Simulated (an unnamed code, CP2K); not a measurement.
## How methods differ on C3H7F (1-fluoropropane)

The species is C3H7F (11 atoms), meant as a singlet with charge 0. As SMILES, `CCCF`. Geometry: relaxed at PBE0-D4/def2-TZVP. This is one conformer, not always the lowest.

Quantity: the atomisation enthalpy at 298 K, in kJ/mol. The values are calculated. The thermal term (zero-point and 298 K enthalpy, harmonic and unscaled) is that of IPEA1-xTB; the spin-orbit lowering of the free atoms at 298 K, 1.3 kJ/mol by their spectra, is taken off.

Measured value to compare with: CRC Handbook of Chemistry and Physics gives the atomisation enthalpy at 298 K of the gas as 4042 kJ/mol.

```json
{"level": "SVWN5/6-31G* (spherical functions)", "kind": "LDA", "program": "unnamed code", "value (kJ/mol)": "4631", "computed − measured": "+589", "CPU time (all runs)": "4 s"}
{"level": "BLYP/6-31G* (spherical functions)", "kind": "GGA", "program": "unnamed code", "value (kJ/mol)": "3996", "computed − measured": "-46", "CPU time (all runs)": "6.6 s"}
{"level": "r2SCAN/6-31G* (spherical functions)", "kind": "meta-GGA", "program": "unnamed code", "value (kJ/mol)": "4020", "computed − measured": "-22", "CPU time (all runs)": "13 s"}
{"level": "B3LYP/6-31G* (spherical functions)", "kind": "global hybrid", "program": "unnamed code", "value (kJ/mol)": "4013", "computed − measured": "-29", "CPU time (all runs)": "7.1 s"}
{"level": "PBE0/6-31G* (spherical functions)", "kind": "global hybrid", "program": "unnamed code", "value (kJ/mol)": "4039", "computed − measured": "-3", "CPU time (all runs)": "6.8 s"}
{"level": "HSE06/6-31G* (spherical functions)", "kind": "range-separated hybrid", "program": "unnamed code", "value (kJ/mol)": "4042", "computed − measured": "0", "CPU time (all runs)": "8.1 s"}
{"level": "RPA@PBE0/6-31G* (spherical functions)", "kind": "RPA", "program": "unnamed code", "value (kJ/mol)": "3626", "computed − measured": "-416", "CPU time (all runs)": "11 s"}
{"level": "MP2/6-31G* (spherical functions)", "kind": "perturbation theory", "program": "unnamed code", "value (kJ/mol)": "3709", "computed − measured": "-333", "CPU time (all runs)": "2.1 s"}
{"level": "CCSD(T)/6-31G* (spherical functions)", "kind": "coupled cluster or CI", "program": "unnamed code", "value (kJ/mol)": "3671", "computed − measured": "-371", "CPU time (all runs)": "13 s"}
```

Nearest: HSE06/6-31G* (spherical functions) (0 kJ/mol); farthest: SVWN5/6-31G* (spherical functions) (+589 kJ/mol). Computed less measured by kind, in kJ/mol (6-31G* rows): LDA +589; GGA -46; meta-GGA -22; global hybrid -29 to -3; range-separated hybrid +0; RPA -416; perturbation theory -333; coupled cluster or CI -371. Wave-function methods converge slowly with the basis and bind too weakly in sets of this size; that is part of their error here. Times are those of the runs behind each value, whatever else they computed, on shared processors of several kinds: orders of magnitude only.

Hardware for the timed runs behind this: one thread of Arm Neoverse V1. The hosts were shared, and the unnamed code was a development build.
